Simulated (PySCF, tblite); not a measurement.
Isomers of C6H9 (doublet state). Calculated harmonic vibrations of the isolated species, GFN2-xTB (tblite), most abundant isotopes, no scaling. The method is semi-empirical: single wavenumbers can be off by several per cent or more. One conformer each. Open shells enter through the occupations alone, without spin polarisation, and single modes of such species can be off by tens of per cent.

Electronic energies: B3LYP/pcH-1 single points on the GFN2-xTB geometries (PySCF, gas phase).

```json
{"SMILES": "C=[C]C1(C)CC1", "electronic energy, lowest = 0 (kcal/mol)": "25.4"}
{"SMILES": "C[CH][C@H]1C=C1C", "electronic energy, lowest = 0 (kcal/mol)": "33.9"}
{"SMILES": "[CH2]C(=C)CC=C", "electronic energy, lowest = 0 (kcal/mol)": "0.0"}
{"SMILES": "C=C[C@@H]1[CH][C@H]1C", "electronic energy, lowest = 0 (kcal/mol)": "26.4"}
{"SMILES": "[H]/[C]=C(\\C)C(=C)C", "electronic energy, lowest = 0 (kcal/mol)": "18.8"}
{"SMILES": "[CH2]C[C@]12C[C@H]1C2", "electronic energy, lowest = 0 (kcal/mol)": "40.3"}
{"SMILES": "[CH2]C(=C=C)CC", "electronic energy, lowest = 0 (kcal/mol)": "8.2"}
```

Q: How do GFN2-xTB zero-point energies change the relative energies?

A: 
```json
{"SMILES": "[CH2]C(=C)CC=C", "ZPE (kcal/mol)": "78.4", "of it from modes above 1550 cm⁻¹": "42.2", "electronic (kcal/mol)": "0.0", "with ZPE, lowest = 0 (kcal/mol)": "0.0", "lowest mode (cm⁻¹)": "26", "rings": "0"}
{"SMILES": "[CH2]C(=C=C)CC", "ZPE (kcal/mol)": "78.2", "of it from modes above 1550 cm⁻¹": "41.9", "electronic (kcal/mol)": "8.2", "with ZPE, lowest = 0 (kcal/mol)": "8.0", "lowest mode (cm⁻¹)": "38", "rings": "0"}
{"SMILES": "[H]/[C]=C(\\C)C(=C)C", "ZPE (kcal/mol)": "78.4", "of it from modes above 1550 cm⁻¹": "44.3", "electronic (kcal/mol)": "18.8", "with ZPE, lowest = 0 (kcal/mol)": "18.8", "lowest mode (cm⁻¹)": "47", "rings": "0"}
{"SMILES": "C=[C]C1(C)CC1", "ZPE (kcal/mol)": "78.8", "of it from modes above 1550 cm⁻¹": "41.7", "electronic (kcal/mol)": "25.4", "with ZPE, lowest = 0 (kcal/mol)": "25.8", "lowest mode (cm⁻¹)": "72", "rings": "1"}
{"SMILES": "C=C[C@@H]1[CH][C@H]1C", "ZPE (kcal/mol)": "79.0", "of it from modes above 1550 cm⁻¹": "41.6", "electronic (kcal/mol)": "26.4", "with ZPE, lowest = 0 (kcal/mol)": "27.0", "lowest mode (cm⁻¹)": "90", "rings": "1"}
{"SMILES": "C[CH][C@H]1C=C1C", "ZPE (kcal/mol)": "77.7", "of it from modes above 1550 cm⁻¹": "41.5", "electronic (kcal/mol)": "33.9", "with ZPE, lowest = 0 (kcal/mol)": "33.2", "lowest mode (cm⁻¹)": "69", "rings": "1"}
{"SMILES": "[CH2]C[C@]12C[C@H]1C2", "ZPE (kcal/mol)": "78.9", "of it from modes above 1550 cm⁻¹": "41.5", "electronic (kcal/mol)": "40.3", "with ZPE, lowest = 0 (kcal/mol)": "40.8", "lowest mode (cm⁻¹)": "61", "rings": "2"}
```

The zero-point energies span 1.3 kcal/mol, from `C[CH][C@H]1C=C1C` to `C=C[C@@H]1[CH][C@H]1C`. The order is unchanged.

Q: And how do the electronic energies of GFN2-xTB itself compare?

A: `[CH2]C(=C)CC=C` 0.0; `[CH2]C(=C=C)CC` 2.9; `[H]/[C]=C(\C)C(=C)C` 17.7; `C=[C]C1(C)CC1` 10.9; `C=C[C@@H]1[CH][C@H]1C` 16.1; `C[CH][C@H]1C=C1C` 22.8; `[CH2]C[C@]12C[C@H]1C2` 24.5 kcal/mol, lowest = 0. Against the energies above, taken from the same isomer `[CH2]C(=C)CC=C`, the largest difference is 15.8 kcal/mol.

Q: What do entropy and thermal enthalpy add at 298.15 K and 1 bar (rigid rotor, harmonic oscillator, one conformer each)?

A: 
| SMILES | point group | symmetry number | S (cal/(mol K)) | H − H(0) (kcal/mol) | ZPE + H − H(0) − TS (kcal/mol) |
| --- | --- | --- | --- | --- | --- |
| [CH2]C(=C)CC=C | C1 | 1 | 86.2 | 5.20 | 57.9 |
| [CH2]C(=C=C)CC | C1 | 1 | 86.9 | 5.48 | 57.8 |
| [H]/[C]=C(\C)C(=C)C | Cs | 1 | 85.7 | 5.41 | 58.3 |
| C=[C]C1(C)CC1 | C1 | 1 | 83.5 | 5.15 | 59.0 |
| C=C[C@@H]1[CH][C@H]1C | C1 | 1 | 82.7 | 5.03 | 59.4 |
| C[CH][C@H]1C=C1C | C1 | 1 | 88.2 | 5.65 | 57.1 |
| [CH2]C[C@]12C[C@H]1C2 | C1 | 1 | 82.8 | 4.96 | 59.2 |

S holds R ln(2S + 1) for the spin.

Wall times with 15 atoms in the input: PySCF (7 runs), 32 to 47 s each. They ran on one thread of Arm Neoverse V1 or Arm Neoverse V2. The hosts were shared, so the times are rough.
